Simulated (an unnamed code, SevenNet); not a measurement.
# How the bulk modulus of anatase TiO2 (metastable phase) moves with the method

No measured value is used here.

| level (code) | value (GPa) | cell (Å³/atom) |
|---|---|---|
| SevenNet-0 | 171 | 11.74 |
| LDA (unnamed code) | 191 | 11.02 |
| PBE (unnamed code) | 173 | 11.67 |
| PBEsol (unnamed code) | ___ | 11.31 |
| RPBE (unnamed code) | ___ | 11.94 |
| PBE-D3(BJ) (unnamed code) | 174 | 11.44 |
| rVV10 (unnamed code) | 171 | 11.74 |
| r²SCAN (unnamed code) | 190 | 11.40 |
| r²SCAN-D4 (unnamed code) | 191 | 11.32 |
| r²SCAN+rVV10 (unnamed code) | 190 | 11.32 |

Task: Fill in the missing entries.

Result: 
- PBEsol (unnamed code), value (GPa): 181
- RPBE (unnamed code), value (GPa): 164

Each level is taken at its own relaxed cell. Cutoffs differ between the levels. The unnamed code's density-functional and Hartree–Fock values are scalar-relativistic unless marked +SOC, with PAW data made under PBE.

Machine-learned potentials (SevenNet-0) are trained on DFT data: a solid inside that data is no test of them.
